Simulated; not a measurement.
SiMo$_{3}$ (A15 (Cr3Si type), Pm-3n), r²SCAN in a plane-wave PAW code, all energies at zero smearing, with the estimated change up to a 700 eV cutoff added, with one set of potentials and settings (totals compare only within such a set). Cell of 8 atoms (2 Si, 6 Mo): -31086.394 eV.

```tsv
element	reference phase	E (eV/atom)
Si	Fd-3m, 2 atoms in the cell	-639.0667
Mo	Im-3m, 1 atoms in the cell	-4967.5975
```

Formation energy per atom, worked out: (-31086.394 − 2×(-639.0667) − 6×(-4967.5975))/8 = -0.334 eV/atom (-32 kJ per mol of atoms), at 0 K, without zero-point energy or fitted corrections.

Measured, for comparison: ΔH_f (eV/atom) -0.32 [room temperature; 298 K; as given in CRC Handbook of Chemistry and Physics, Standard Thermodynamic Properties of Chemical Substances] against -0.33. The calculation is for a static lattice.

The r²SCAN relaxation kept the symmetry of its start. The run is not spin-polarised. The references are the lowest solids computed at this level, not always the standard phases.

Potentials: the later of the program's two PAW sets.
